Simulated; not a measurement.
Input (CCSD(T)/aug-cc-pV(D+d)Z): A basis named .json is the Basis Set Exchange file of that set.

Input:
```yaml
crystal:
  periodic: [false, false, false]
  atoms:
    - {symbol: C, position_ang: [1.48923700, 0.70079263, 0.00925021]}
    - {symbol: C, position_ang: [-0.03929376, 0.78325927, 0.00066342]}
    - {symbol: S, position_ang: [-0.85165386, -0.85211429, -0.00580082]}
    - {symbol: H, position_ang: [-0.35574310, 1.36679086, 0.87704767]}
    - {symbol: H, position_ang: [-0.34577701, 1.36877731, -0.87793506]}
    - {symbol: H, position_ang: [1.96495899, 1.69625100, 0.01307846]}
    - {symbol: H, position_ang: [1.82668773, 0.14785365, 0.88999214]}
    - {symbol: H, position_ang: [1.83667574, 0.14984447, -0.86885190]}
basis:
  gaussian:
    orbitals: aug-cc-pV_D+d_Z.json
total_charge: -1
magnetization: {spin_polarized: false}
correlation: {method: ccsd_t, electrons: outside_noble_gas}
output: {forces: true}
```

End of the output:

```
cycle  12  -13.72006336 eV  change    1.5e-7 eV  update   1.2e-5
cycle  13  -13.72006338 eV  change   -1.9e-8 eV  update   5.8e-6
cycle  14  -13.72006418 eV  change   -8.0e-7 eV  update   2.5e-6
perturbative correction -0.50493262 eV, -0.0185559314 hartree
the calculation of the forces begins
Total energy: -12972.18742887 eV, -476.7190951467 hartree
Atom 0 at     1.489237     0.700793     0.009250 Å, force    -0.055115     0.029133    -0.000280 eV/Å
Atom 1 at    -0.039294     0.783259     0.000663 Å, force     0.022711    -0.039169     0.000085 eV/Å
Atom 2 at    -0.851654    -0.852114    -0.005801 Å, force    -0.146481    -0.285758    -0.001155 eV/Å
Atom 3 at    -0.355743     1.366791     0.877048 Å, force    -0.137634     0.196079     0.369699 eV/Å
Atom 4 at    -0.345777     1.368777    -0.877935 Å, force    -0.133429     0.196917    -0.370793 eV/Å
Atom 5 at     1.964959     1.696251     0.013078 Å, force     0.142648     0.364168     0.001222 eV/Å
Atom 6 at     1.826688     0.147854     0.889992 Å, force     0.151414    -0.231131     0.394365 eV/Å
Atom 7 at     1.836676     0.149844    -0.868852 Å, force     0.155886    -0.230240    -0.393142 eV/Å
Dipole moment:     0.675836     0.785643     0.004727 e Å
```
